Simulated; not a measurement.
Reactions of `N=C1OC1N`.

Isolated molecules relaxed with PBE0-D4/def2-TZVP; ΔE leaves out vibrations. CCSD(T)/CBS adds triple-zeta CCSD(T) − MP2 to the extrapolated MP2 energy (def2 sets, frozen cores). This one scheme is used for every species, atoms too. Open shells (•) are unrestricted, without spin–orbit coupling. Spin–orbit coupling would lower the free atoms: a little for C, O. One conformer a species, not always the lowest.

Q: Order these by ΔE at CCSD(T)/CBS, lowest first. (Best estimate.)
A. `N=C1OC1N` → 2 C• + 4 H• + 2 N• + O•
B. `N=C1OC1N` + H₂ → `N=C1CO1` + NH₃
C. `N=C1OC1N` → `NC1(O)C=N1`
D. `N=C1OC1N` → `C=NC(=N)O`

A: D (-78.7 kJ/mol), B (-43.2 kJ/mol), C (+47.5 kJ/mol), A (+3586.1 kJ/mol).

Largest T1 diagnostic: 0.016, for `N=C1OC1N`.

Wall times of runs on species here: PBE0-D4/def2-TZVP vibrational analysis (6 runs), 0.15 s to 2.4 min each. They ran on 2 threads of various AMD EPYC, Arm Neoverse and Intel Xeon processors (where recorded). Some shared hosts; development build.
